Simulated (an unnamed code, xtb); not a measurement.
## Loss of CH4: C2H6O → H2CO + CH4

Species: C2H6O (dimethyl ether) `COC`, singlet; H2CO (formaldehyde) `C=O`, singlet; CH4 (methane) `C`, singlet. 

Shapes, held fixed at every level: PBE0-D4/def2-TZVP. Programs: unnamed code, xtb 6.7.1. The zero-point and thermal change to 298 K, harmonic and unscaled (PBE0-D4/def2-TZVP), is -15.8 kJ/mol.

Problem. Estimate ΔH(298 K) of this reaction.

Solution. The highest level, CCSD(T)/CBS estimate, gives ΔH(298 K) = +1.6 kJ/mol; the levels span -9.6 to +83.4. That is about zero within the method's error. They disagree on the sign: 8 of 9 are positive. GFN2-xTB strays far from the other rows. The column of differences is taken from that level and isn't an error. No measured value is set beside it here. The CBS estimate extrapolates MP2 from def2-TZVPP and def2-QZVPP and adds CCSD(T) − MP2 in the triple-zeta set, cores frozen. Core time is wall time times threads, on shared x86 and Arm servers, and rough.

| level | kind | ΔH(298 K) (kJ/mol) | less CCSD(T)/CBS estimate | core time (sum over the molecules) |
| --- | --- | --- | --- | --- |
| GFN2-xTB | semi-empirical | +83.4 | +81.8 | – |
| r2SCAN-D4/def2-TZVPP | meta-GGA | +7.3 | +5.7 | 11 s |
| BHLYP-D4/def2-TZVPP | global hybrid | +8.7 | +7.1 | 5.8 s |
| r2SCAN0-D4/def2-TZVPP | global hybrid | +16.3 | +14.7 | 9.8 s |
| wB97M-V/def2-TZVPP | range-separated hybrid | +4.4 | +2.8 | 20 s |
| wB97X-V/def2-TZVPP | range-separated hybrid | +10.4 | +8.8 | 15 s |
| MP2/def2-TZVPP | perturbation theory | +0.3 | -1.3 | – |
| CCSD(T)/def2-SVP | coupled cluster or CI | -9.6 | -11.2 | 4.2 s |
| CCSD(T)/CBS estimate | coupled cluster or CI | +1.6 | 0.0 | 2 min |

Time and hardware: 35 of the runs behind this needed 1 to 4 threads of various AMD EPYC, Arm Neoverse and Intel Xeon processors (where recorded). For example: PBE0-D4/def2-TZVP vibrational analysis in the unnamed code (3 runs, 4 to 9 atoms), 1.7 to 36 s each on 2 to 4 threads. The times give a sense of scale, and aren't a controlled comparison. Some hosts were shared, so the times are rough. The unnamed code was a development build.
